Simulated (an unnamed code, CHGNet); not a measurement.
For Ge (P6₃/mmc, No. 194, 4 atoms in the cell; start mp-1007760; another form than the element's usual one), the machine-learned potential CHGNet 0.3.0 (trained on PBE and PBE+U data) gives:

```
Property              Value
------------------  -------
lattice constant a  4.047 Å
c axis length       6.728 Å
```

**Question.** What does PBE in the unnamed code (PAW) give for the same quantities?

**Answer.** 
- lattice constant a: 4.058 Å (goes up by 0.3 %)
- lattice parameter c: 6.693 Å (shrinks by 0.5 %)

Changes are worked out from the printed values.

Unless a cell is named, each level is at its own relaxed cell (CHGNet 0.3.0 23.86, PBE 23.86 Å³/atom).

Caveats: the relaxation could not lower the start's symmetry, so the cell can be a saddle point above a distorted one (CHGNet 0.3.0, PBE). The unnamed code's density-functional and Hartree–Fock values are scalar-relativistic unless marked +SOC, with PAW data made under PBE.

A start named mp-… is a Materials Project structure, which need not be a measured phase.

The unnamed code is an electronic-structure program.
